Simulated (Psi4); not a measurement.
**UHF/CBS (density fitting, extrapolation scf/aug-cc-pv[dt]z) run of C2H3Si (SMILES C#C[SiH2])**

What is the vertical ionisation energy of C2H3Si at UHF/CBS (density fitting, extrapolation scf/aug-cc-pv[dt]z)? The job is set up through a Python script.

Program for the calculation: Psi4 1.11.

1 further run of the same task is left out (set aside as unsound or not needed).

## (1) The structure to begin with

C2H3Si: 6 atoms, total charge 0, spin state doublet. As SMILES, `C#C[SiH2]`. The shape is that of a PBE0-D4/def2-TZVP (4 decimals) optimisation.

Bond lengths: C1–C2 1.210 Å, C2–Si3 1.803 Å, C1–H4 1.066 Å, Si3–H5 1.484 Å, Si3–H6 1.484 Å. Angles: C1–C2–Si3 174.9°, C2–C1–H4 179.3°, C2–Si3–H5 111.4°, C2–Si3–H6 111.4°, H5–Si3–H6 112.5°.

## (2) A single-point energy at UHF/CBS (density fitting, extrapolation scf/aug-cc-pv[dt]z)

c2h3si.sdf reads:

```

     RDKit          3D

  6  5  0  0  0  0  0  0  0  0999 V2000
    1.0197   -1.3023    0.5350 C   0  0  0  0  0  2  0  0  0  0  0  0
    0.3760   -0.3545    0.1457 C   0  0  0  0  0  2  0  0  0  0  0  0
   -0.4445    1.1369   -0.4495 Si  0  0  0  0  0  3  0  0  0  0  0  0
    1.5754   -2.1444    0.8794 H   0  0  0  0  0  0  0  0  0  0  0  0
   -1.1376    0.8946   -1.7388 H   0  0  0  0  0  0  0  0  0  0  0  0
   -1.3469    1.7056    0.5818 H   0  0  0  0  0  0  0  0  0  0  0  0
  2  1  1  0
  3  2  1  0
  4  1  1  0
  5  3  1  0
  6  3  1  0
M  RAD  3   1   3   2   3   3   2
M  END
$$$$
```

c2h3si.py reads:

```python
import psi4
from rdkit import Chem

psi4.set_memory('1600 MB')
psi4.set_num_threads(1)
psi4.core.set_output_file('run.log', False)

rd = Chem.SDMolSupplier('c2h3si.sdf', removeHs=False, sanitize=False)[0]
xyz = rd.GetConformer().GetPositions()
atoms = '\n'.join(f'{a.GetSymbol()} {x:.4f} {y:.4f} {z:.4f}' for a, (x, y, z) in zip(rd.GetAtoms(), xyz))
geom = psi4.geometry('0 2\n' + atoms + '\nno_reorient\nno_com')

psi4.set_options({
    'reference': 'uhf',
    'scf_type': 'disk_df',
    'freeze_core': True,
})

e, wfn = psi4.energy("scf/aug-cc-pv[dt]z", molecule=geom, return_wfn=True)
print(f'scf/aug-cc-pv[dt]z energy: {e:.10f} Eh')
for k, v in sorted(psi4.core.scalar_variables().items()):
    print(f'{k:45s} {v:18.10f}')
```

The run is started by

```console
$ python c2h3si.py
```

run.log:

```text
[...]
  Running in c1 symmetry.
[...]
  Nuclear repulsion =   75.762560947667225
[...]
  Multiplicity = 2
[...]
  Nalpha       = 15
  Nbeta        = 14
[...]
    Number of basis functions: 211
[...]
   @DF-UHF iter   1:  -366.23458118313789   -9.67156e-01   1.92436e-03 DIIS/ADIIS
[...]
   @DF-UHF iter  15:  -366.32259537496134   -6.94847e-08   4.58808e-07 DIIS
[...]
   @S^2 Observed:                8.449727036E-01
[...]
    Orbital Energies [Eh]
    ---------------------
    Alpha Occupied:
       1A    -68.808314     2A    -11.262459     3A    -11.229431
       4A     -6.156307     5A     -4.268468     6A     -4.260111
       7A     -4.259100     8A     -1.040082     9A     -0.789156
      10A     -0.716485    11A     -0.552408    12A     -0.505603
      13A     -0.439246    14A     -0.411019    15A     -0.327948
    Alpha Virtual:
      16A      0.033056    17A      0.048690    18A      0.057534
      19A      0.060814    20A      0.062812    21A      0.089476
      22A      0.107363    23A      0.107870    24A      0.123042
      25A      0.134543    26A      0.154664    27A      0.154716
[...]
  @DF-UHF Final Energy:  -366.32259537496134
   => Energetics <=
    Nuclear Repulsion Energy =             75.7625609476672253
    One-Electron Energy =                -654.5765891021038669
    Two-Electron Energy =                 212.4914327794753035
    Total Energy =                       -366.3225953749613382
  UHF NO Occupations:
  HONO-2 :   13  A 1.9869194
  HONO-1 :   14  A 1.9683522
[...]
 Multipole Moments:
 ------------------------------------------------------------------------------------
     Multipole            Electronic (a.u.)      Nuclear  (a.u.)        Total (a.u.)
 ------------------------------------------------------------------------------------
 L = 1.  Multiply by 2.5417464519 to convert [e a0] to [Debye]
 Dipole X            :         -2.2349427            2.3472288            0.1122861
 Dipole Y            :        -12.3229333           12.1539625           -0.1689708
 Dipole Z            :          4.7678099           -4.6986150            0.0691949
 Magnitude           :                                                    0.2143531
[...]
```

On the terminal:

```text
scf/aug-cc-pv[dt]z energy: -366.3665990478 Eh
CBS CORRELATION ENERGY                              0.0000000000
CBS NUMBER                                          2.0000000000
CBS REFERENCE ENERGY                             -366.3665990478
CBS TOTAL ENERGY                                 -366.3665990478
CURRENT CORRELATION ENERGY                          0.0000000000
CURRENT ENERGY                                   -366.3665990478
CURRENT REFERENCE ENERGY                         -366.3665990478
NUCLEAR REPULSION ENERGY                           75.7625609477
```

It took 13 s on 1 thread of Intel Xeon Platinum 8259CL at 2.50GHz (Skylake/Cascade Lake), shared host; peak memory 0.48 GiB.

## (3) The singlet cation, same level

c2h3si.py reads:

```python
import psi4

psi4.set_memory('1600 MB')
psi4.set_num_threads(1)
psi4.set_output_file('c2h3si.out', False)

geom = psi4.geometry("""
1 1
C      1.019700    -1.302300     0.535000
C      0.376000    -0.354500     0.145700
Si    -0.444500     1.136900    -0.449500
H      1.575400    -2.144400     0.879400
H     -1.137600     0.894600    -1.738800
H     -1.346900     1.705600     0.581800
units angstrom
no_reorient
no_com
""")

psi4.set_options({
    'reference': 'uhf',
    'scf_type': 'disk_df',
    'freeze_core': True,
})

e_tot, wfn = psi4.energy("scf/aug-cc-pv[dt]z", return_wfn=True)
print('E =', round(e_tot, 9))
```

The run is started by

```console
$ python c2h3si.py
```

c2h3si.out:

```text
[...]
  Running in c1 symmetry.
[...]
  Nuclear repulsion =   75.762560947667225
[...]
  Multiplicity = 1
[...]
  Nalpha       = 14
  Nbeta        = 14
[...]
    Number of basis functions: 211
[...]
   @DF-UHF iter   1:  -365.97569272982753   -7.08268e-01   1.70053e-03 DIIS/ADIIS
[...]
   @DF-UHF iter   9:  -366.02781705323758   -1.46092e-07   3.92613e-07 DIIS
[...]
   @S^2 Observed:               -3.552713679E-15
[...]
    Orbital Energies [Eh]
    ---------------------
    Alpha Occupied:
       1A    -69.115639     2A    -11.493912     3A    -11.445975
       4A     -6.455731     5A     -4.562369     6A     -4.559878
       7A     -4.559370     8A     -1.250509     9A     -1.006772
      10A     -0.924501    11A     -0.788984    12A     -0.745633
      13A     -0.623338    14A     -0.619401
    Alpha Virtual:
      15A     -0.260235    16A     -0.094273    17A     -0.086352
      18A     -0.084264    19A     -0.069109    20A     -0.067080
      21A     -0.060411    22A     -0.046222    23A     -0.031728
      24A     -0.015659    25A     -0.007119    26A      0.001801
[...]
  @DF-UHF Final Energy:  -366.02781705323758
   => Energetics <=
    Nuclear Repulsion Energy =             75.7625609476672253
    One-Electron Energy =                -647.2766732908758058
    Two-Electron Energy =                 205.4862952899709683
    Total Energy =                       -366.0278170532376407
  UHF NO Occupations:
  HONO-2 :   12  A 2.0000000
  HONO-1 :   13  A 2.0000000
[...]
 Multipole Moments:
 ------------------------------------------------------------------------------------
     Multipole            Electronic (a.u.)      Nuclear  (a.u.)        Total (a.u.)
 ------------------------------------------------------------------------------------
 L = 1.  Multiply by 2.5417464519 to convert [e a0] to [Debye]
 Dipole X            :         -2.2572003            2.3472288            0.0900286
 Dipole Y            :        -10.8619325           12.1539625            1.2920300
 Dipole Z            :          4.2323588           -4.6986150           -0.4662563
 Magnitude           :                                                    1.3765325
[...]
```

Standard output:

```text
E = -366.071706888
```

It took 10 s on 1 thread of Intel Xeon Platinum 8259CL at 2.50GHz (Skylake/Cascade Lake), shared host; peak memory 0.45 GiB.

## (4) Results

At UHF/CBS (density fitting, extrapolation scf/aug-cc-pv[dt]z):

| quantity | value |
| --- | --- |
| doublet C2H3Si: total energy | -366.36660 Eh |
| doublet C2H3Si: ⟨S²⟩ of the reference determinant | 0.845 |
| singlet cation: total energy | -366.07171 Eh |
| vertical ionisation energy (to the singlet cation) | 8.024 eV |

The vertical ionisation energy comes to 8.02 eV (185 kcal/mol). Only the singlet of the ionised species was computed; a triplet could lie lower.
